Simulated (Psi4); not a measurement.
# SCAN/def2-TZVPD (sweep point 3) run of C2N2 (bisisocyanide), part 2 of 2

Psi4 1.11. Earlier steps stand in the parts before.

## 3. The doublet anion, same level

The input, input.in:

```
memory 1.6 GB

molecule m {
  -1 2
  C     -1.15658798     3.17492886     0.50143883
  N     -0.40472264     1.11112117     0.17549887
  N      0.40477934    -1.11112117    -0.17547997
  C      1.15653129    -3.17494776    -0.50147662
  units au
  symmetry c1
}

set basis def2-TZVPD
set reference uks
set puream true
set scf_type pk
set dft_radial_points 35
set dft_spherical_points 110
set maxiter 100

energy('scan')
print_variables()
```

Started as:

```console
psi4 -i input.in -o input.out -n 1
```

input.out:

```text
Psi4 1.11 release

   => Loading Basis Set <=

    Name: DEF2-TZVPD
    Role: ORBITAL
    Keyword: BASIS

         ---------------------------------------------------------
                                   SCF
                              UKS Reference
                        1 Threads,   1525 MiB Core
         ---------------------------------------------------------

  ==> Geometry <==

    Molecular point group: c1
    Full point group: C1

    Geometry (in Bohr), charge = -1, multiplicity = 2:

       Center              X                  Y                   Z               Mass
    ------------   -----------------  -----------------  -----------------  -----------------
         C            0.000064906309    -0.000024176085     3.416042491992    12.000000000000
         N            0.000064906309    -0.000024176085     1.195492891483    14.003074004430
         N           -0.000012754189    -0.000003128325    -1.195498662866    14.003074004430
         C           -0.000125763809     0.000056038224    -3.416035757233    12.000000000000

  Running in c1 symmetry.

  Rotational constants: A = 1122904131.09358  B =      0.18807  C =      0.18807 [cm^-1]
  Rotational constants: A = 33663818955889.79297  B =   5638.22292  C =   5638.22292 [MHz]
  Nuclear repulsion =   81.806622810948639

  Charge       = -1
  Multiplicity = 2
  Electrons    = 27
  Nalpha       = 14
  Nbeta        = 13

  ==> Algorithm <==

  SCF Algorithm Type is PK.
  DIIS enabled.
  MOM disabled.
  Fractional occupation disabled.
  Guess Type is SAD.
  Energy threshold   = 1.00e-06
  Density threshold  = 1.00e-06
  Integral threshold = 1.00e-12

  ==> Primary Basis <==

  Basis Set: DEF2-TZVPD
    Blend: DEF2-TZVPD
    Number of shells: 52
    Number of basis functions: 148
    Number of Cartesian functions: 172
    Spherical Harmonics?: true
    Max angular momentum: 3

  ==> DFT Potential <==

   => LibXC <=

    Version 7.1.2

   => Composite Functional: SCAN <=

    Deriv               =              1
    GGA                 =           TRUE
    Meta                =           TRUE

    Exchange Hybrid     =          FALSE
    MP2 Hybrid          =          FALSE

   => Exchange Functionals <=

    1.0000   XC_MGGA_X_SCAN

   => Correlation Functionals <=

    1.0000   XC_MGGA_C_SCAN

   => LibXC Density Thresholds  <==

    XC_MGGA_C_SCAN:  1.00E-15
    XC_MGGA_X_SCAN:  1.00E-15

   => Molecular Quadrature <=

    Radial Scheme          =       TREUTLER
    Pruning Scheme         =           NONE
    Nuclear Scheme         =       TREUTLER

    Blocking Scheme        =         OCTREE
    BS radius alpha        =              1
    Pruning alpha          =              1
    Radial Points          =             35
    Spherical Points       =            110
    Total Points           =          15202
    Total Blocks           =            152
    Max Points             =            254
    Max Functions          =            145
    Weights Tolerance      =       1.00E-15

  ==> Integral Setup <==

  Using integral reordering PK algorithm.
  Sizing the integral batches needed.
  Building batch lookup table.
   Calculation information:
      Number of atoms:                   4
      Number of AO shells:              52
      Number of primitives:             88
      Number of atomic orbitals:       172
      Number of basis functions:       148

      Integral cutoff                 1.00e-12
      Number of threads:                 1

	Batch   1 pq = [       0,   11026] index = [             0,60791851] size =     60791851
  Task number: 3
  Buffer size: 30375000
  Buffer per thread: 2
  We computed 964256 shell quartets total.
  Whereas there are 950131 unique shell quartets.
     1.49 percent of shell quartets recomputed by reordering.

  ==> DiskJK: Disk-Based J/K Matrices <==

    J tasked:                  Yes
    K tasked:                   No
    wK tasked:                  No
    Memory [MiB]:             1029
    Schwarz Cutoff:          1E-12

  Cached 50.0% of DFT collocation blocks in 0.077 [GiB].

  Minimum eigenvalue in the overlap matrix is 5.3087268317E-06.
  Reciprocal condition number of the overlap matrix is 6.0807190940E-07.
    Using symmetric orthogonalization.

  ==> Pre-Iterations <==

  SCF Guess: Superposition of Atomic Densities via on-the-fly atomic UHF (no occupation information).

   -------------------------
    Irrep   Nso     Nmo
   -------------------------
     A        148     148
   -------------------------
    Total     148     148
   -------------------------

  ==> Iterations <==

                        Total Energy        Delta E     RMS |[F,P]|

   @UKS iter SAD:  -185.04184930300809   -1.85042e+02   0.00000e+00
   @UKS iter   1:  -185.21841251681911   -1.76563e-01   5.53147e-03 ADIIS/DIIS
   @UKS iter   2:  -184.86581863384623    3.52594e-01   7.49511e-03 ADIIS/DIIS
   @UKS iter   3:  -185.44526064546915   -5.79442e-01   3.06880e-03 ADIIS/DIIS
   @UKS iter   4:  -185.52838208378091   -8.31214e-02   7.13345e-04 ADIIS/DIIS
   @UKS iter   5:  -185.53535128094626   -6.96920e-03   1.23134e-04 ADIIS/DIIS
   @UKS iter   6:  -185.53551533488843   -1.64054e-04   3.83468e-05 DIIS
   @UKS iter   7:  -185.53553441936276   -1.90845e-05   1.01188e-05 DIIS
   @UKS iter   8:  -185.53553680611566   -2.38675e-06   5.53402e-06 DIIS
   @UKS iter   9:  -185.53553788121332   -1.07510e-06   5.31303e-06 DIIS
   @UKS iter  10:  -185.53553852125549   -6.40042e-07   3.38111e-06 DIIS
   @UKS iter  11:  -185.53553919469906   -6.73444e-07   3.40870e-06 DIIS
   @UKS iter  12:  -185.53553274274668    6.45195e-06   2.36195e-06 DIIS
   @UKS iter  13:  -185.53553104425737    1.69849e-06   2.17251e-06 DIIS
   @UKS iter  14:  -185.53553109163255   -4.73752e-08   1.58303e-06 DIIS
   @UKS iter  15:  -185.53553094523170    1.46401e-07   9.15367e-07 DIIS
  Energy and wave function converged.

  ==> Post-Iterations <==

   Electrons on quadrature grid:
      Nalpha   =   13.9999348502 ; deviation = -6.515e-05
      Nbeta    =   12.9999355625 ; deviation = -6.444e-05
      Ntotal   =   26.9998704127 ; deviation = -1.296e-04

   @Spin Contamination Metric:   1.533463755E-02
   @S^2 Expected:                7.500000000E-01
   @S^2 Observed:                7.653346376E-01
   @S   Expected:                5.000000000E-01
   @S   Observed:                5.000000000E-01

    Orbital Energies [Eh]
    ---------------------

    Alpha Occupied:

       1A    -14.036914     2A    -14.036668     3A     -9.871200
       4A     -9.871189     5A     -0.839300     6A     -0.669795
       7A     -0.532415     8A     -0.253933     9A     -0.248637
      10A     -0.111512    11A     -0.106584    12A     -0.096928
      13A     -0.095349    14A      0.106454

    Alpha Virtual:

      15A      0.134088    16A      0.179831    17A      0.203438
      18A      0.234003    19A      0.244442    20A      0.246358
      21A      0.299098    22A      0.309860    23A      0.311269
      24A      0.331966    25A      0.345147    26A      0.345715
      27A      0.392078    28A      0.393290    29A      0.398107
      30A      0.409419    31A      0.410423    32A      0.417140
      33A      0.421288    34A      0.449613    35A      0.464239
      36A      0.470489    37A      0.512810    38A      0.538482
      39A      0.541550    40A      0.558110    41A      0.558360
      42A      0.583919    43A      0.699278    44A      0.723905
      45A      0.724810    46A      0.776178    47A      0.781741
      48A      0.850673    49A      0.862493    50A      0.866140
      51A      0.867131    52A      0.944848    53A      0.956411
      54A      1.000316    55A      1.007763    56A      1.021002
      57A      1.026580    58A      1.106816    59A      1.107281
      60A      1.116037    61A      1.117141    62A      1.147239
      63A      1.153045    64A      1.251531    65A      1.290362
      66A      1.318032    67A      1.321622    68A      1.409678
      69A      1.410703    70A      1.523446    71A      1.545489
      72A      1.665837    73A      1.677645    74A      1.700547
      75A      1.701585    76A      1.704236    77A      1.865748
      78A      1.977571    79A      2.078122    80A      2.087734
      81A      2.093420    82A      2.111748    83A      2.119388
      84A      2.228957    85A      2.413119    86A      2.421721
      87A      2.559935    88A      2.569813    89A      2.729378
      90A      2.852059    91A      2.859988    92A      2.917891
      93A      2.921165    94A      2.926319    95A      2.929612
      96A      2.931098    97A      2.936147    98A      3.083869
      99A      3.114035   100A      3.169881   101A      3.175214
     102A      3.330360   103A      3.333002   104A      3.337990
     105A      3.343106   106A      3.364539   107A      3.389518
     108A      3.424766   109A      3.436093   110A      3.544929
     111A      3.558724   112A      3.971728   113A      3.973811
     114A      4.044537   115A      4.045213   116A      4.153743
     117A      4.341798   118A      4.345041   119A      4.346385
     120A      4.398201   121A      4.401853   122A      4.433811
     123A      4.499849   124A      4.586754   125A      4.589604
     126A      4.635707   127A      4.646741   128A      4.855558
     129A      4.860810   130A      4.976065   131A      4.981265
     132A      5.325958   133A      5.408132   134A      5.410515
     135A      5.441036   136A      5.442100   137A      5.646906
     138A      5.980256   139A      5.990440   140A      6.422821
     141A      7.142195   142A      7.149254   143A      7.170786
     144A      8.181033   145A     22.461087   146A     22.635697
     147A     33.345258   148A     34.011651

    Beta Occupied:

       1A    -14.036142     2A    -14.035896     3A     -9.861798
       4A     -9.861790     5A     -0.833399     6A     -0.663881
       7A     -0.522079     8A     -0.250983     9A     -0.237062
      10A     -0.097356    11A     -0.089966    12A     -0.077920
      13A     -0.074916

    Beta Virtual:

      14A      0.136719    15A      0.168981    16A      0.189432
      17A      0.235522    18A      0.250139    19A      0.267691
      20A      0.274817    21A      0.318508    22A      0.324876
      23A      0.324916    24A      0.336747    25A      0.360797
      26A      0.361484    27A      0.416714    28A      0.417726
      29A      0.425701    30A      0.435113    31A      0.436332
      32A      0.447025    33A      0.456687    34A      0.467632
      35A      0.498330    36A      0.499938    37A      0.559106
      38A      0.573144    39A      0.573501    40A      0.583196
      41A      0.609160    42A      0.610504    43A      0.722807
      44A      0.737431    45A      0.737924    46A      0.787796
      47A      0.792116    48A      0.867565    49A      0.869163
      50A      0.877130    51A      0.882974    52A      0.971935
      53A      0.994133    54A      1.030285    55A      1.048484
      56A      1.049100    57A      1.049451    58A      1.131773
      59A      1.135230    60A      1.136546    61A      1.142067
      62A      1.173469    63A      1.175048    64A      1.263202
      65A      1.315994    66A      1.334400    67A      1.343032
      68A      1.421603    69A      1.422451    70A      1.524188
      71A      1.571089    72A      1.684295    73A      1.697816
      74A      1.704751    75A      1.705903    76A      1.707673
      77A      1.884700    78A      2.001235    79A      2.088978
      80A      2.105065    81A      2.109756    82A      2.135276
      83A      2.143473    84A      2.240650    85A      2.424868
      86A      2.425615    87A      2.567078    88A      2.569301
      89A      2.745404    90A      2.861144    91A      2.864147
      92A      2.942725    93A      2.943665    94A      2.948980
      95A      2.952612    96A      2.957288    97A      2.960938
      98A      3.102548    99A      3.132131   100A      3.191290
     101A      3.191732   102A      3.332822   103A      3.342082
     104A      3.361667   105A      3.373960   106A      3.377714
     107A      3.388109   108A      3.459586   109A      3.464720
     110A      3.542551   111A      3.557229   112A      3.956779
     113A      3.958537   114A      4.050811   115A      4.051314
     116A      4.157054   117A      4.345883   118A      4.347000
     119A      4.360190   120A      4.413414   121A      4.414336
     122A      4.454632   123A      4.519921   124A      4.566327
     125A      4.568170   126A      4.636598   127A      4.636756
     128A      4.853815   129A      4.859177   130A      4.976999
     131A      4.982628   132A      5.330421   133A      5.403342
     134A      5.403667   135A      5.440227   136A      5.445981
     137A      5.651240   138A      5.971508   139A      5.975437
     140A      6.416548   141A      7.139790   142A      7.142068
     143A      7.169601   144A      8.187483   145A     22.455791
     146A     22.630447   147A     33.346207   148A     34.012592

    Final Occupation by Irrep:
              A
    DOCC [    13 ]
    SOCC [     1 ]
    NA   [    14 ]
    NB   [    13 ]

  @UKS Final Energy:  -185.53553094523170

   => Energetics <=

    Nuclear Repulsion Energy =             81.8066228109486389
    One-Electron Energy =                -417.2739726261750093
    Two-Electron Energy =                 174.6351835588239396
    DFT Exchange-Correlation Energy =     -24.7033646888292537
    Empirical Dispersion Energy =           0.0000000000000000
    VV10 Nonlocal Energy =                  0.0000000000000000
    Total Energy =                       -185.5355309452316988

  UHF NO Occupations:
  HONO-2 :   12  A 1.9991356
  HONO-1 :   13  A 1.9944345
  HONO-0 :   14  A 1.0000000
  LUNO+0 :   15  A 0.0055655
  LUNO+1 :   16  A 0.0008644
  LUNO+2 :   17  A 0.0008211
  LUNO+3 :   18  A 0.0002550

Computation Completed

Properties will be evaluated at   0.000000,   0.000000,   0.000000 [a0]

Properties computed using the SCF density matrix

 Multipole Moments:

 ------------------------------------------------------------------------------------
     Multipole            Electronic (a.u.)      Nuclear  (a.u.)        Total (a.u.)
 ------------------------------------------------------------------------------------

 L = 1.  Multiply by 2.5417464519 to convert [e a0] to [Debye]
 Dipole X            :          0.0000381           -0.0000001            0.0000380
 Dipole Y            :         -0.0000266            0.0000000           -0.0000266
 Dipole Z            :         -0.0000098            0.0000000           -0.0000098
 Magnitude           :                                                    0.0000474

 ------------------------------------------------------------------------------------

	total time  =         34 seconds =       0.57 minutes

  Variable Map:
  ----------------------------------------------------------------------------
  "CURRENT ENERGY"              =>    -185.535530945232
  "CURRENT REFERENCE ENERGY"    =>    -185.535530945232
  "DD SOLVATION ENERGY"         =>       0.000000000000
  "DFT FUNCTIONAL TOTAL ENERGY" =>    -185.535530945232
  "DFT TOTAL ENERGY"            =>    -185.535530945232
  "DFT VV10 ENERGY"             =>       0.000000000000
  "DFT XC ENERGY"               =>     -24.703364688829
  "GRID ELECTRONS ALPHA"        =>      13.999934850186
  "GRID ELECTRONS BETA"         =>      12.999935562521
  "GRID ELECTRONS TOTAL"        =>      26.999870412707
  "NUCLEAR REPULSION ENERGY"    =>      81.806622810949
  "ONE-ELECTRON ENERGY"         =>    -417.273972626175
  "PCM POLARIZATION ENERGY"     =>       0.000000000000
  "PE ENERGY"                   =>       0.000000000000
  "SCF ITERATION ENERGY"        =>    -185.535530945232
  "SCF ITERATIONS"              =>      15.000000000000
  "SCF TOTAL ENERGY"            =>    -185.535530945232
  "TWO-ELECTRON ENERGY"         =>     174.635183558824
  "XC GRID RADIAL POINTS"       =>      35.000000000000
  "XC GRID SPHERICAL POINTS"    =>     110.000000000000
  "XC GRID TOTAL POINTS"        =>   15202.000000000000

  Array Variable Map:
  ----------------------------------------------------------------------------
  "CURRENT DIPOLE"              =>       0.000038039705 ... -0.000009837090 1 by 3
  "SCF DIPOLE"                  =>       0.000038039705 ... -0.000009837090 1 by 3
  "SCF TOTAL ENERGIES"          =>    -185.041849303008 ... -185.535530945232 1 by 16

    Psi4 run time: 0:00:34.52
```

Run time: 38 s. Hardware: 1 thread of Intel Xeon at 2.70GHz, shared host; peak memory 1.2 GiB.

## 4. Summary of results

The summary covers parts 1 to 2.

Level: SCAN/def2-TZVPD (sweep point 3).

```
                                         quantity          value
                       singlet C2N2: total energy  -185.53757 Eh
                      singlet C2N2: dipole moment         0.00 D
                        singlet C2N2: HOMO energy       -8.92 eV
                        singlet C2N2: LUMO energy       -2.80 eV
                      singlet C2N2: HOMO–LUMO gap        6.12 eV
                      doublet anion: total energy  -185.53553 Eh
doublet anion: HOMO energy (highest over α and β)        2.90 eV
 doublet anion: LUMO energy (lowest over α and β)        3.65 eV
                              doublet anion: ⟨S²⟩          0.765
vertical electron affinity (to the doublet anion)      -0.055 eV
```

What this shows: The anion lies 0.06 eV (5.3 kJ/mol) above the neutral: the electron isn't bound at this level, and such a value depends on the basis. The HOMO (doublet anion) lies at positive energy, 2.90 eV, as semi-local functionals often give for anions; only total energies tell whether the electron is bound.
